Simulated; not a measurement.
in.yaml

```yaml
crystal:
  periodic: [false, false, false]
  atoms:
    - {symbol: Zr, position_ang: [0.000000, 0.000000, 0.000000]}
    - {symbol: H, position_ang: [0.000000, 0.000000, 2.272000]}
basis:
  gaussian: {orbitals: def2-TZVP}
magnetization: {spin_polarized: false, initial_magnetization: 3}
correlation: {method: bccd, electrons: all}
```

```sh
$ dft run in.yaml --threads 1 --pin off --events-out ev --progress --plain --max-ram 2393MiB
```

The program prints:

```
414 factors; integrals over basis functions are off by at most 1.3e-3 eV
mean field evaluation 1: about -1276.8726 eV, gradient 1.0e1 eV
mean field evaluation 2: about -1276.8820 eV, gradient 1.0e1 eV
mean field evaluation 4: about -1278.4696 eV, gradient 2.2e0 eV
mean field evaluation 8: about -1278.5952 eV, gradient 1.5e-1 eV
mean field evaluation 16: about -1278.6798 eV, gradient 6.6e-1 eV
mean field evaluation 32: about -1279.1001 eV, gradient 3.8e-4 eV
mean field evaluation 64: about -1278.5081 eV, gradient 2.5e0 eV
mean field evaluation 96: about -1278.9408 eV, gradient 3.6e-4 eV
mean field evaluation 128: about -1278.7513 eV, gradient 2.9e-6 eV
mean field evaluation 160: about -1278.9750 eV, gradient 4.2e-1 eV
...
cycle   5  -6.47609839 eV  change   -2.8e-4 eV  update   6.4e-4
cycle   6  -6.47604116 eV  change    5.7e-5 eV  update   4.5e-4
cycle   7  -6.47607434 eV  change   -3.3e-5 eV  update   3.2e-4
cycle   8  -6.47610938 eV  change   -3.5e-5 eV  update   2.5e-4
cycle   9  -6.47611986 eV  change   -1.0e-5 eV  update   1.9e-4
cycle  10  -6.47611052 eV  change    9.3e-6 eV  update   1.2e-4
cycle  11  -6.47612036 eV  change   -9.8e-6 eV  update   7.8e-5
cycle  12  -6.47612442 eV  change   -4.1e-6 eV  update   4.9e-5
cycle  13  -6.47612642 eV  change   -2.0e-6 eV  update   2.3e-5
cycle  14  -6.47612506 eV  change    1.4e-6 eV  update   1.2e-5
Total energy: -1285.57624873 eV, -47.2440557460 hartree
```

Ran on 1 thread of Arm Neoverse V1, shared host: 23 s wall, 0.15 GiB peak host memory.
